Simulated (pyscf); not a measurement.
Elementary routes open to HP=PH + silane (SiH₄) in the gas phase (singlet surface):
A. H₃Si–PH–PH₂ (H–Si broken; P–Si, H–P formed)
B. H₂P–PH₂ + silylene (SiH₂) [singlet] (H–Si, H–Si broken; H–P, H–P formed)

Structures and frequencies: ωB97X-D3(BJ)/def2-SVP in PySCF. Correlated levels are frozen-core, on RHF or UHF. ΔMP2 is the change of the MP2 total energy from the triple- to the quadruple-zeta basis.

Question: Rank the routes by free-energy barrier at 1200 K, lowest first, for CCSD(T)/def2-TZVPP + ΔMP2(QZVPP) energies (ideal gas, 1 atm, RRHO with modes under 100 cm⁻¹ raised to 100, one conformer, R ln 2 for chiral ones without a mode under 150 cm⁻¹).

Answer: A (3.10 eV), B (3.15 eV)

Route A comes out lowest, but only by 0.04 eV, which is less than kT at 1200 K and within the uncertainty of such harmonic barriers: the two routes are about equally fast there. The most stable products are those of A (ΔG = +0.37 eV), the route with the slightly lower barrier. At 298 K A also has the lowest barrier. B: On the product side the descent ends in an adduct with a H–Si contact, 0.50 eV under the separated species and 0.73 eV under the saddle at ωB97X-D3(BJ)/def2-TZVP. Only these routes are compared; each barrier is that of the saddle found, and lower ones may exist. The CCSD(T) − MP2 part came from the unnamed code, without density fitting, on the same reference.
